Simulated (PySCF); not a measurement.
**C5H8 (1,1-dimethylallene): levels of theory compared**

Aim: a comparison of 5 runs (HF/STO-3G, HF/6-311G**, B3LYP/6-31G*, B3LYP/cc-pVDZ, B2PLYP/def2-TZVP) of C5H8 (1,1-dimethylallene). 

The results are computed with PySCF 2.14.0.

## 1. The structure to begin with

The species is C5H8 (13 atoms), meant as a singlet with charge 0. SMILES: `C=C=C(C)C`. The coordinates come from a PBE0-D4/def2-TZVP relaxation.

Bond lengths: C1–C2 1.301 Å, C2–C3 1.304 Å, C3–C4 1.501 Å, C3–C5 1.501 Å, C1–H6 1.086 Å, C1–H7 1.086 Å, C4–H8 1.095 Å, C4–H9 1.089 Å, C4–H10 1.095 Å, C5–H11 1.095 Å, C5–H12 1.095 Å, C5–H13 1.089 Å. Some angles: C1–C2–C3 180.0°, C2–C3–C4 121.6°, C2–C3–C5 121.6°, C4–C3–C5 116.8°, C2–C1–H6 121.4°, C2–C1–H7 121.4°, C3–C4–H8 110.4°, C3–C4–H9 111.7°, C3–C4–H10 110.4°, C3–C5–H11 110.4°.

## 2. Energy and gradient at HF/STO-3G (run 1)

job.py reads:

```python
from pyscf import gto, scf

system = gto.Mole()
system.atom = '''
C   -1.820820   0.665170  -1.416290
C   -0.833910   0.304840  -0.648500
C    0.155090  -0.056520   0.120770
C    0.831080   0.916070   1.043000
C    0.672960  -1.465510   0.126930
H   -2.851840   0.603780  -1.080100
H   -1.649170   1.040300  -2.421080
H    0.757220   0.573430   2.080400
H    0.391020   1.910190   0.974110
H    1.897460   0.989890   0.805400
H    0.590230  -1.898640   1.129240
H    1.733980  -1.483800  -0.143160
H    0.126690  -2.099200  -0.570700
'''
system.spin = 0
system.max_memory = 1860
system.verbose = 4
system.basis = 'sto-3g'
system.build()

mf = scf.RHF(system)
mf.conv_tol = 1e-10
mf.kernel()
if not mf.converged:
    mf = mf.newton().run(mf.mo_coeff, mf.mo_occ)

e_final = mf.e_tot
print(f'total energy: {e_final:.8f} hartree')
grad = mf.nuc_grad_method().kernel()
mf.analyze()
```

Launch:

```bash
$ OMP_NUM_THREADS=1 python job.py
```

The log of the run:

```text
PySCF version 2.14.0

[... 65 lines left out ...]
converged SCF energy = -191.589755208994
[... 16 lines left out ...]
Two-electron Energy =                  221.953063688507427
[... 6 lines left out ...]
MO #3   energy= -11.0355323121605  occ= 2
[... 4 lines left out ...]
MO #8   energy= -0.903311695697289 occ= 2
[... 4 lines left out ...]
MO #13  energy= -0.547273949502876 occ= 2
[... 4 lines left out ...]
MO #18  energy= -0.308304043533425 occ= 2
[... 4 lines left out ...]
MO #23  energy= 0.663001334348496  occ= 0
[... 4 lines left out ...]
MO #28  energy= 0.734596639284665  occ= 0
[... 4 lines left out ...]
MO #33  energy= 1.33732452405549   occ= 0
[... 49 lines left out ...]
Dipole moment(X, Y, Z, Debye):  0.37757, -0.13795,  0.29357
```

It took 4.2 s on 1 thread of Intel Xeon at 2.50GHz (Skylake/Cascade Lake), shared host; peak memory 0.12 GiB.

## 3. Energy and forces at HF/6-311G(d,p) (run 2)

geometry.xyz reads:

```xyz
13

C     -1.820820     0.665170    -1.416290
C     -0.833910     0.304840    -0.648500
C      0.155090    -0.056520     0.120770
C      0.831080     0.916070     1.043000
C      0.672960    -1.465510     0.126930
H     -2.851840     0.603780    -1.080100
H     -1.649170     1.040300    -2.421080
H      0.757220     0.573430     2.080400
H      0.391020     1.910190     0.974110
H      1.897460     0.989890     0.805400
H      0.590230    -1.898640     1.129240
H      1.733980    -1.483800    -0.143160
H      0.126690    -2.099200    -0.570700
```

job.py reads:

```python
from pyscf import gto, scf

mol = gto.Mole()
mol.atom = 'geometry.xyz'
mol.charge = 0
mol.basis = '6-311g**'
mol.verbose = 4
mol.max_memory = 1860
mol.build()

mf = scf.RHF(mol)
mf.conv_tol = 1e-10
mf.kernel()
if not mf.converged:
    mf = mf.newton().run(mf.mo_coeff, mf.mo_occ)

e_tot = mf.e_tot
print(f'total energy: {e_tot:.8f} hartree')
grad = mf.nuc_grad_method().kernel()
dip = mf.dip_moment()
pop, q = mf.mulliken_pop()
```

Launch:

```bash
$ OMP_NUM_THREADS=1 python job.py
```

The log of the run:

```text
PySCF version 2.14.0

[... 69 lines left out ...]
converged SCF energy = -193.985839734947
total energy: -193.98583973 hartree
[... 11 lines left out ...]
Dipole moment(X, Y, Z, Debye):  0.46953, -0.17168,  0.36497
[... 152 lines left out ...]
charge of   12H =      0.10513
```

Wall time 64 s (1 thread of Intel Xeon at 2.50GHz (Skylake/Cascade Lake), shared host); peak memory 0.46 GiB.

Runs 3 to 4 aren't shown in full; the table further down has their settings and results.

## 4. A single-point energy at B2PLYP/def2-TZVP (run 5)

job.py reads:

```python
# C=C=C(C)C
from pyscf import gto, dft, mp

mol = gto.M(
    atom='''
C   -1.820820   0.665170  -1.416290
C   -0.833910   0.304840  -0.648500
C    0.155090  -0.056520   0.120770
C    0.831080   0.916070   1.043000
C    0.672960  -1.465510   0.126930
H   -2.851840   0.603780  -1.080100
H   -1.649170   1.040300  -2.421080
H    0.757220   0.573430   2.080400
H    0.391020   1.910190   0.974110
H    1.897460   0.989890   0.805400
H    0.590230  -1.898640   1.129240
H    1.733980  -1.483800  -0.143160
H    0.126690  -2.099200  -0.570700
''',
    max_memory=1860,
    verbose=4,
    spin=0,
    basis='def2-tzvp',
)

mf = dft.RKS(mol, xc='0.53*HF + 0.47*B88, 0.73*LYP')
mf.conv_tol = 1e-10
mf.grids.level = 5
mf.kernel()
if not mf.converged:
    mf = mf.newton().run(mf.mo_coeff, mf.mo_occ)

pt = mp.MP2(mf, frozen=5).run()
etot = mf.e_tot + 0.27 * pt.e_corr
print('PT2 part  %.8f' % (0.27 * pt.e_corr))
print('E(%s) = %.9f' % ('B2PLYP', etot))
dip = mf.dip_moment()
pop, q = mf.mulliken_pop()
```

Launch:

```bash
$ OMP_NUM_THREADS=1 python job.py
```

The log of the run:

```text
PySCF version 2.14.0

[... 85 lines left out ...]
converged SCF energy = -194.902625865457
[... 10 lines left out ...]
Dipole moment(X, Y, Z, Debye):  0.48347, -0.17677,  0.37582
[... 217 lines left out ...]
charge of   12H =      0.11989
```

It took 7.1 min on 1 thread of Intel Xeon at 2.50GHz (Skylake/Cascade Lake), shared host; peak memory 1.6 GiB.

## 5. The series

| run | level | integration grid | task | energy (Eh) | dipole moment (D) | HOMO energy (eV) | LUMO energy (eV) | wall time |
| --- | --- | --- | --- | --- | --- | --- | --- | --- |
| 1 | HF/STO-3G | – | gradient | -191.589755 | 0.50 | -7.78 | 8.65 | 4.2 s |
| 2 | HF/6-311G** | – | gradient | -193.985840 | 0.62 | -9.39 | 4.15 | 64 s |
| 3 | B3LYP/6-31G* (spherical functions) | 5 | gradient | -195.289730 | 0.59 | -6.39 | 0.93 | 74 s |
| 4 | B3LYP/cc-pVDZ | 5 | gradient | -195.299663 | 0.64 | -6.52 | 0.67 | 1.9 min |
| 5 | B2PLYP/def2-TZVP | 5 | energy | -195.167661 | 0.64 | -7.81 | 2.03 | 7.1 min |

## 6. Results

| quantity | value |
| --- | --- |
| run 5: total energy | -195.16766 Eh |
| run 5: dipole moment (SCF part) | 0.64 D |
| run 5: HOMO energy (SCF part's orbitals) | -7.81 eV |
| run 5: LUMO energy (SCF part's orbitals) | 2.03 eV |
| run 5: HOMO–LUMO gap (SCF part's orbitals) | 9.85 eV |

In words: The dipole moment (its size) runs from 0.50 D (HF/STO-3G) to 0.64 D (B3LYP/cc-pVDZ). The two ends differ in method and basis. The HOMO–LUMO gap runs from 7.18 eV (B3LYP/cc-pVDZ) to 16.43 eV (HF/STO-3G). Totals of different functionals can't be ranked against each other. In run 1 the basis is minimal, so the values are rough. All runs together took 11 min, the longest 7.1 min.
